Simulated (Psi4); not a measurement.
# OH− (hydroxide) at TPSSh/aug-cc-pVTZ

What is the vertical ionisation energy of OH− (hydroxide) at TPSSh/aug-cc-pVTZ? 

The calculation is run with Psi4 1.11.

1 further run of the same task is left out (set aside as unsound or not needed).

## 1. Starting point

OH−: 2 atoms, total charge -1, spin state singlet. SMILES: `[OH-]`. The coordinates come from a PBE0-D4/def2-TZVPD relaxation.

Bond lengths: O1–H2 0.964 Å.

## 2. Energy and forces at TPSSh/aug-cc-pVTZ

Contents of calc.inp:

```
memory 1.6 GB

molecule m {
  -1 1
  O      0.411800    -0.131800     0.212500
  H     -0.411800     0.131800    -0.212500
  symmetry c1
  no_reorient
  no_com
}

set globals {
  basis aug-cc-pVTZ
  puream true
  e_convergence 1e-09
  d_convergence 1e-08
  scf_type pk
  dft_radial_points 99
  dft_spherical_points 590
}

e, wfn = gradient('tpssh', return_wfn=True)
```

Launch:

```
$ psi4 -i calc.inp -o calc.out -n 1
```

calc.out:

```text
[...]
  Running in c1 symmetry.
[...]
  Nuclear repulsion =    4.393567039872163
[...]
  Multiplicity = 1
[...]
  Nalpha       = 5
  Nbeta        = 5
[...]
    Number of basis functions: 69
[...]
   @RKS iter   1:   -75.44457464359110   -8.42481e-02   1.40620e-02 ADIIS/DIIS
[...]
   @RKS iter  10:   -75.82406781498359   -2.32347e-11   5.52504e-09 DIIS
[...]
    Orbital Energies [Eh]
    ---------------------
    Doubly Occupied:
       1A    -18.699478     2A     -0.574826     3A     -0.076534
       4A      0.061718     5A      0.061718
[...]
  @RKS Final Energy:   -75.82406781498359
   => Energetics <=
    Nuclear Repulsion Energy =              4.3935670398721633
    One-Electron Energy =                -116.3400850209738309
    Two-Electron Energy =                  44.3675808990786322
    DFT Exchange-Correlation Energy =      -8.2451307329605665
    Empirical Dispersion Energy =           0.0000000000000000
    VV10 Nonlocal Energy =                  0.0000000000000000
    Total Energy =                        -75.8240678149835929
[...]
 Multipole Moments:
 ------------------------------------------------------------------------------------
     Multipole            Electronic (a.u.)      Nuclear  (a.u.)        Total (a.u.)
 ------------------------------------------------------------------------------------
 L = 1.  Multiply by 2.5417464519 to convert [e a0] to [Debye]
 Dipole X            :         -6.5116572            5.4473245           -1.0643327
 Dipole Y            :          2.0841098           -1.7434613            0.3406485
 Dipole Z            :         -3.3601922            2.8109676           -0.5492246
 Magnitude           :                                                    1.2451880
[...]
  -Total Gradient:
     Atom            X                  Y                   Z
    ------   -----------------  -----------------  -----------------
       1       -0.004407098888     0.001410528493    -0.002274182889
       2        0.004407062405    -0.001410516816     0.002274164063
[...]
```

It took 22 s on 1 thread of Intel Xeon Platinum 8175M at 2.50GHz (Skylake/Cascade Lake), shared host; peak memory 0.84 GiB.

## 3. Doublet neutral OH at the same level

Contents of input.dat:

```
memory 1.6 GB

molecule system {
  0 2
  O
  H 1 R2

  R2 = 0.963549
  symmetry c1
  no_reorient
  no_com
}

set basis aug-cc-pVTZ
set reference uks
set puream true
set e_convergence 1e-09
set d_convergence 1e-08
set scf_type pk
set dft_radial_points 99
set dft_spherical_points 590
set maxiter 200

result, w = gradient("tpssh", return_wfn=True)
oeprop(w, "DIPOLE", "MAYER_INDICES", "LOWDIN_CHARGES")
print_variables()
```

Launch:

```
$ psi4 input.dat output.dat -n 1
```

output.dat:

```text
[...]
  Running in c1 symmetry.
[...]
  Nuclear repulsion =    4.393567618626557
[...]
  Multiplicity = 2
[...]
  Nalpha       = 5
  Nbeta        = 4
[...]
    Number of basis functions: 69
[...]
   @UKS iter   1:   -75.70760253856054   -3.47276e-01   5.81309e-03 ADIIS/DIIS
[...]
   @UKS iter  10:   -75.76511754206969   -8.38440e-13   1.42269e-09 DIIS
[...]
   @S^2 Observed:                7.528927613E-01
[...]
    Orbital Energies [Eh]
    ---------------------
    Alpha Occupied:
       1A    -19.133403     2A     -1.005928     3A     -0.463373
       4A     -0.404498     5A     -0.326330
    Alpha Virtual:
       6A     -0.015841     7A      0.077847     8A      0.092999
       9A      0.101031    10A      0.113643    11A      0.183402
      12A      0.201073    13A      0.205441    14A      0.319968
      15A      0.492701    16A      0.499078    17A      0.507201
      18A      0.589102    19A      0.600915    20A      0.689220
      21A      0.716360    22A      0.739058    23A      0.761174
      24A      0.817712    25A      0.818127    26A      0.838999
[...]
  @UKS Final Energy:   -75.76511754206969
   => Energetics <=
    Nuclear Repulsion Energy =              4.3935676186265571
    One-Electron Energy =                -112.6952946540497464
    Two-Electron Energy =                  40.5756271179910826
    DFT Exchange-Correlation Energy =      -8.0390176246375749
    Empirical Dispersion Energy =           0.0000000000000000
    VV10 Nonlocal Energy =                  0.0000000000000000
    Total Energy =                        -75.7651175420696745
[...]
  -Total Gradient:
     Atom            X                  Y                   Z
    ------   -----------------  -----------------  -----------------
       1       -0.000000000000     0.000000000000     0.013685080833
       2        0.000000000000     0.000000000000    -0.013685072485
[...]
 Multipole Moments:
 ------------------------------------------------------------------------------------
     Multipole            Electronic (a.u.)      Nuclear  (a.u.)        Total (a.u.)
 ------------------------------------------------------------------------------------
 L = 1.  Multiply by 2.5417464519 to convert [e a0] to [Debye]
 Dipole X            :          0.0000000            0.0000000            0.0000000
 Dipole Y            :         -0.0000000            0.0000000           -0.0000000
 Dipole Z            :         -0.2111539            0.8494810            0.6383271
 Magnitude           :                                                    0.6383271
[...]
```

It took 35 s on 1 thread of Intel Xeon Platinum 8175M at 2.50GHz (Skylake/Cascade Lake), shared host; peak memory 0.84 GiB.

## 4. Outcome

Level: TPSSh/aug-cc-pVTZ.

| quantity | value |
| --- | --- |
| singlet OH−: total energy | -75.82407 Eh |
| singlet OH−: HOMO energy | 1.68 eV |
| singlet OH−: LUMO energy | 3.91 eV |
| singlet OH−: HOMO–LUMO gap (to an unbound level, set by the basis) | 2.23 eV |
| singlet OH−: largest force on an atom | 0.265 eV/Å |
| doublet neutral OH: total energy | -75.76512 Eh |
| doublet neutral OH: dipole moment | 1.62 D |
| doublet neutral OH: HOMO energy (highest over α and β) | -8.26 eV |
| doublet neutral OH: LUMO energy (lowest over α and β) | -5.16 eV |
| doublet neutral OH: ⟨S²⟩ | 0.753 |
| doublet neutral OH: largest force on an atom | 0.704 eV/Å |
| vertical detachment energy (to the doublet neutral) | 1.604 eV |

In words: Removing an electron at fixed nuclei costs 1.60 eV (37 kcal/mol). The largest force (singlet OH−) is 0.27 eV/Å: the shape isn't a stationary point for this species at this level. −ε(HOMO) before ionisation, -1.68 eV, is 3.28 eV below this ionisation energy. The HOMO (singlet OH−) lies at positive energy, 1.68 eV; only total energies tell whether the electron is bound.
